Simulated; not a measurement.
Input for the program: R-B3LYP/def2-TZVPPD on C2H6O (SMILES COC) with ghost functions, monomers drawn apart or pushed together. Files ending in .json are basis or fitting sets from the Basis Set Exchange.

Input:
```yaml
crystal:
  periodic: [false, false, false]
  atoms:
    - {symbol: C, position_ang: [0.37913023, -0.96235012, 3.87252597]}
    - {symbol: O, position_ang: [-0.19809958, -0.06982045, 2.91252444]}
    - {symbol: C, position_ang: [-0.99948853, 0.97258529, 3.48060304]}
    - {symbol: H, position_ang: [-0.41437881, -1.45423149, 4.43843486]}
    - {symbol: H, position_ang: [1.02995927, -0.40297199, 4.54734249]}
    - {symbol: H, position_ang: [0.95403812, -1.69436189, 3.31411765]}
    - {symbol: H, position_ang: [-1.83265967, 0.53504284, 4.03327924]}
    - {symbol: H, position_ang: [-1.37571936, 1.57428938, 2.65815575]}
    - {symbol: H, position_ang: [-0.38660626, 1.58759388, 4.14182203]}
basis:
  gaussian:
    orbitals: def2-TZVPPD.json
    ghost_atoms:
      - {symbol: Al, position_ang: [0.07526809, -0.21232265, 0.65208523]}
      - {symbol: H, position_ang: [-1.44492903, -0.37966063, 0.19925407]}
      - {symbol: H, position_ang: [0.73711429, 1.20981120, 0.36304700]}
      - {symbol: H, position_ang: [1.01513339, -1.50009040, 0.62713314]}
hamiltonian:
  xc: {name: B3LYP}
scf: {lower_state_search: off}
```

The head of its log:

```
WARN dft: RAYON_NUM_THREADS=1 ignored (pool sized by the plan → 1); use --threads N
Functional definition: B3LYP
these checks for a lower state are left out or cut short: stability, starts, cluster_reference, orbital_swaps, neighbouring_geometries, increment
integrals: 0.27 GiB planned
1339 factors; their error is unknown
mean field: 1.52 GiB planned
mean field evaluation 1: about -4213.9370 eV, gradient 5.4e1 eV
mean field evaluation 2: about -4208.6102 eV, gradient 7.4e1 eV
```

**Question.** Predict the final total energy.

**Answer.** -155.0963 hartree.
